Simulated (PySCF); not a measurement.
**C2H5Mg (SMILES C[CH2][Mg]): UB2PLYP/def2-SVP**

Aim: the vertical ionisation energy of C2H5Mg at UB2PLYP/def2-SVP, from 2 runs. The job is set up through a Python script.

The calculation is run with PySCF 2.14.0.

**1. The molecule**

C2H5Mg has 8 atoms, charge 0, and is taken as a doublet. As SMILES, `C[CH2][Mg]`. The coordinates come from a PBE0-D4/def2-TZVP relaxation.

Bond lengths: C1–C2 1.523 Å, C2–Mg3 2.144 Å, C1–H4 1.098 Å, C1–H5 1.094 Å, C1–H6 1.094 Å, C2–H7 1.097 Å, C2–H8 1.096 Å. Some angles: C1–C2–Mg3 115.2°, C1–C2–H7 111.1°, C1–C2–H8 111.1°, Mg3–C2–H7 106.2°, Mg3–C2–H8 106.2°, C2–C1–H4 112.4°, C2–C1–H5 112.1°, C2–C1–H6 112.1°, H7–C2–H8 106.5°, H4–C1–H5 106.6°.

**2. A single-point energy at UB2PLYP/def2-SVP**

input.py

```python
from pyscf import gto, dft, mp

molecule = gto.Mole()
molecule.atom = [
    ('C', (-0.504000, 0.584100, -0.268400)),
    ('C', (0.312100, -0.638400, 0.131900)),
    ('Mg', (2.136000, -0.216800, 1.176100)),
    ('H', (-1.426400, 0.315800, -0.799200)),
    ('H', (0.054600, 1.252400, -0.931000)),
    ('H', (-0.804700, 1.179700, 0.599100)),
    ('H', (0.592000, -1.230700, -0.747400)),
    ('H', (-0.267500, -1.303400, 0.783000)),
]
molecule.spin = 1
molecule.max_memory = 1860
molecule.charge = 0
molecule.basis = 'def2-svp'
molecule.verbose = 3
molecule.build()

calc0 = dft.UKS(molecule)
calc0.xc = '0.53*HF + 0.47*B88, 0.73*LYP'
calc0.conv_tol = 1e-10
calc0.grids.level = 1
calc0.kernel()
if not calc0.converged:
    calc0 = calc0.newton().run(calc0.mo_coeff, calc0.mo_occ)

pt = mp.MP2(calc0, frozen=3).run()
e_final = calc0.e_tot + 0.27 * pt.e_corr
print('PT2 part  %.8f' % (0.27 * pt.e_corr))
print('E(%s) = %.9f' % ('B2PLYP', e_final))
```

Launch:

```console
OMP_NUM_THREADS=1 python input.py
```

The log of the run:

```text
converged SCF energy = -278.802163199994  <S^2> = 0.76086563  2S+1 = 2.0108363
E(UMP2) = -279.191985997043  E_corr = -0.389822797048358
E(SCS-UMP2) = -279.195513689956  E_corr = -0.393350489961024
PT2 part  -0.10525216
E(B2PLYP) = -278.907415355
```

Run time: 2.7 s. Hardware: 1 thread of Intel Xeon 6975P-C (Granite Rapids), shared host; peak memory 0.22 GiB.

**3. The singlet cation**

start.xyz

```xyz
8

C     -0.504000     0.584100    -0.268400
C      0.312100    -0.638400     0.131900
Mg     2.136000    -0.216800     1.176100
H     -1.426400     0.315800    -0.799200
H      0.054600     1.252400    -0.931000
H     -0.804700     1.179700     0.599100
H      0.592000    -1.230700    -0.747400
H     -0.267500    -1.303400     0.783000
```

input.py

```python
from pyscf import gto, dft, mp

molecule = gto.Mole()
molecule.atom = 'start.xyz'
molecule.basis = 'def2-svp'
molecule.charge = 1
molecule.max_memory = 1860
molecule.verbose = 4
molecule.build()

mf = dft.RKS(molecule)
mf.xc = '0.53*HF + 0.47*B88, 0.73*LYP'
mf.grids.level = 1
mf.conv_tol = 1e-10
mf.kernel()
if not mf.converged:
    mf = mf.newton().run(mf.mo_coeff, mf.mo_occ)

pt = mp.MP2(mf, frozen=3).run()
energy = mf.e_tot + 0.27 * pt.e_corr
print('PT2 part  %.8f' % (0.27 * pt.e_corr))
print('E = %.10f Eh' % energy)
```

Launch:

```console
OMP_NUM_THREADS=1 python input.py
```

The log of the run:

```text
PySCF version 2.14.0

[... 78 lines left out ...]
converged SCF energy = -278.564995845415
[... 1 line left out ...]
******** <class 'pyscf.mp.mp2.RMP2'> ********
nocc = 11, nmo = 68
frozen orbitals 3
E(RMP2) = -278.960808827508  E_corr = -0.395812982092603
E(SCS-RMP2) = -278.96578881202  E_corr = -0.400792966604989
E_corr(same-spin) = -0.0855953214301561
E_corr(oppo-spin) = -0.310217660662447
PT2 part  -0.10686951
E = -278.6718653506 Eh
```

It took 1.6 s on 1 thread of Intel Xeon 6975P-C (Granite Rapids), shared host; peak memory 0.21 GiB.

**4. Summary of results**

Level: UB2PLYP/def2-SVP, 3 core orbitals frozen.

```
                                                                quantity          value
                                            doublet C2H5Mg: total energy  -278.90742 Eh
                                doublet C2H5Mg: dipole moment (SCF part)         0.64 D
doublet C2H5Mg: HOMO energy (SCF part's orbitals) (highest over α and β)       -5.33 eV
 doublet C2H5Mg: LUMO energy (SCF part's orbitals) (lowest over α and β)       -1.07 eV
                                                    doublet C2H5Mg: ⟨S²⟩          0.761
                                            singlet cation: total energy  -278.67187 Eh
                       singlet cation: HOMO energy (SCF part's orbitals)      -13.05 eV
                       singlet cation: LUMO energy (SCF part's orbitals)       -7.52 eV
                     singlet cation: HOMO–LUMO gap (SCF part's orbitals)        5.54 eV
                      vertical ionisation energy (to the singlet cation)       6.410 eV
```

What this shows: The vertical ionisation energy comes to 6.41 eV (618 kJ/mol). Only the singlet of the ionised species was computed; a triplet could lie lower. Mulliken charges (doublet C2H5Mg) run from -0.47 on C2 to +0.33 on Mg3. Mulliken charges (singlet cation) run from -0.40 on C2 to +0.95 on Mg3.
